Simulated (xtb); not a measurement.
# C3H4F2 (SMILES C=C(F)CF): GFN2-xTB

We compute a geometry optimisation of C3H4F2. 

The calculation is run with xtb 6.7.1.

2 further runs of the same task are left out: 2 set aside as unsound or not needed.

### Step 1. The system as given

C3H4F2 has 9 atoms, charge 0, and is taken as a singlet. SMILES: `C=C(F)CF`. Geometry: a rough force-field guess. This is one conformer, not always the lowest. The run starts from this shape.

Bond lengths: C1–C2 1.340 Å, C2–F3 1.350 Å, C2–C4 1.530 Å, C4–F5 1.346 Å, C1–H6 1.062 Å, C1–H7 1.112 Å, C4–H8 1.086 Å, C4–H9 1.118 Å. Some angles: C1–C2–F3 116.8°, C1–C2–C4 123.4°, F3–C2–C4 119.7°, C2–C4–F5 110.0°, C2–C1–H6 119.5°, C2–C1–H7 122.7°, C2–C4–H8 112.1°, C2–C4–H9 106.1°, F5–C4–H8 112.5°, F5–C4–H9 108.6°.

### Step 2. A structure relaxation at GFN2-xTB

input.xyz

```xyz
9

C      0.124800     1.067700     0.919700
C      0.101900    -0.200100     0.485500
F      0.371800    -1.161200     1.395000
C     -0.170400    -0.587400    -0.969100
F     -1.327500    -1.270400    -1.054700
H      0.304200     1.265200     1.947900
H     -0.052200     1.936100     0.247900
H     -0.145500     0.272300    -1.632400
H      0.666900    -1.264600    -1.271000
```

On the command line:

```
xtb input.xyz --json -o -P 1 | tee input.out
```

The log of the run:

```text
* xtb version 6.7.1
[...]
          :  # basis functions                  24          :
[...]
          :  # electrons                        30          :
[...]
          :  Hamiltonian                  GFN2-xTB          :
[...]
          :  net charge                          0          :
          :  unpaired electrons                  0          :
[...]
   *** convergence criteria satisfied after 10 iterations ***
[...]
   *** GEOMETRY OPTIMIZATION CONVERGED AFTER 33 ITERATIONS ***
[...]
   *** convergence criteria satisfied after 3 iterations ***
[...]
         ::                     SUMMARY                     ::
         :::::::::::::::::::::::::::::::::::::::::::::::::::::
         :: total energy             -17.891820293889 Eh    ::
         :: gradient norm              0.000727766434 Eh/a0 ::
         :: HOMO-LUMO gap              5.373135731630 eV    ::
         ::.................................................::
         :: SCC energy               -18.050023024948 Eh    ::
         :: -> isotropic ES            0.024986855613 Eh    ::
         :: -> anisotropic ES         -0.000601013036 Eh    ::
         :: -> anisotropic XC         -0.003406806988 Eh    ::
         :: -> dispersion             -0.003641910436 Eh    ::
         :: repulsion energy           0.158202731059 Eh    ::
         :: add. restraining           0.000000000000 Eh    ::
         :: total charge               0.000000000000 e     ::
         :::::::::::::::::::::::::::::::::::::::::::::::::::::
[...]
        15        2.0000           -0.4290562             -11.6752 (HOMO)
        16                         -0.2315971              -6.3021 (LUMO)
[...]
     #   Z          covCN         q      C6AA      α(0)
     1   6          2.838    -0.111    30.812     9.097
     2   6          2.743     0.161    24.512     8.106
     3   9          0.788    -0.225    11.493     4.005
     4   6          3.611     0.101    19.387     6.357
     5   9          0.785    -0.241    11.667     4.035
     6   1          0.926     0.077     2.005     2.214
     7   1          0.926     0.082     1.958     2.188
     8   1          0.924     0.078     2.001     2.212
     9   1          0.924     0.078     2.002     2.213
[...]
     #   Z sym  total        # sym  WBO       # sym  WBO       # sym  WBO
 ---------------------------------------------------------------------------
     1   6      3.984 --     2      1.900     7      0.970     6      0.969
     2   6      3.885 --     1      1.900     4      0.998     3      0.955
     3   9      1.089 --     2      0.955
     4   6      3.903 --     2      0.998     9      0.953     8      0.953
                             5      0.950
     5   9      1.009 --     4      0.950
     6   1      0.994 --     1      0.969
     7   1      0.993 --     1      0.970
     8   1      0.994 --     4      0.953
     9   1      0.994 --     4      0.953
 ---------------------------------------------------------------------------
[...]
molecular dipole:
                 x           y           z       tot (Debye)
 q only:       -0.016       0.040       0.021
   full:        0.036      -0.036      -0.009       0.130
molecular quadrupole (traceless):
[...]
          | TOTAL ENERGY              -17.891820293889 Eh   |
          | GRADIENT NORM               0.000727766434 Eh/α |
          | HOMO-LUMO GAP               5.373135731630 eV   |
           -------------------------------------------------
[...]
```

Standard error:

```text
normal termination of xtb
```

It also wrote xtbopt.xyz:

```text
9
 energy: -17.891820293889 gnorm: 0.000727766434 xtb: 6.7.1 (unknown-commit)
C           -0.16330700026907        0.96549188451502        1.02928364653308
C            0.34426665435675       -0.06407293194213        0.38515957437712
F            1.39726818634416       -0.75046462329600        0.88505028183683
C           -0.09644213304178       -0.64431977337599       -0.92583210672155
F           -1.16385484347868        0.04037192321050       -1.43095693782643
H            0.24217060480229        1.29076108718384        1.96913152113683
H           -0.99942554459474        1.49933418660954        0.61990684840518
H            0.71406766670105       -0.58808307277435       -1.66306509244452
H           -0.40074359081999       -1.69141868013047       -0.79987773529656
```

Wall time 0.099 s (1 thread of Arm Neoverse V1, shared host).

Step by step:

```
step  energy from the first frame kept (eV)
   0                                 0.0000
   2                                -0.1590
   4                                -0.1651
   6                                -0.1685
   8                                -0.1748
  10                                -0.1785
  12                                -0.1862
  14                                -0.1904
  16                                -0.1959
  18                                -0.2087
  20                                -0.2265
  22                                -0.2349
  24                                -0.2418
  26                                -0.2528
  28                                -0.2592
  30                                -0.2614
  32                                -0.2616
```

After the run. Bond lengths: C1–C2 1.316 Å, C2–F3 1.353 Å, C2–C4 1.500 Å, C4–F5 1.365 Å, C1–H6 1.074 Å, C1–H7 1.073 Å, C4–H8 1.097 Å, C4–H9 1.098 Å. Some angles: C1–C2–F3 121.1°, C1–C2–C4 128.1°, F3–C2–C4 110.8°, C2–C4–F5 111.0°, C2–C1–H6 121.3°, C2–C1–H7 120.2°, C2–C4–H8 110.5°, C2–C4–H9 110.5°, F5–C4–H8 107.7°, F5–C4–H9 107.7°.

### Step 3. What came out

Level: GFN2-xTB.

```
                      quantity         value
       total energy at the end  -17.89182 Eh
                 dipole moment        0.13 D
                   HOMO energy     -11.68 eV
                   LUMO energy      -6.30 eV
                 HOMO–LUMO gap       5.37 eV
             dispersion energy  -9.56 kJ/mol
mean polarisability (D4 model)    40.4 bohr³
```

What this shows: At the final geometry: Bond lengths: C1–C2 1.316 Å, C2–F3 1.353 Å, C2–C4 1.500 Å, C4–F5 1.365 Å, C1–H6 1.074 Å, C1–H7 1.073 Å, C4–H8 1.097 Å, C4–H9 1.098 Å. Some angles: C1–C2–F3 121.1°, C1–C2–C4 128.1°, F3–C2–C4 110.8°, C2–C4–F5 111.0°, C2–C1–H6 121.3°, C2–C1–H7 120.2°, C2–C4–H8 110.5°, C2–C4–H9 110.5°, F5–C4–H8 107.7°, F5–C4–H9 107.7°. The optimisation took 33 steps and changed the energy by -0.262 eV. Mulliken charges run from -0.24 on F5 to +0.16 on C2.
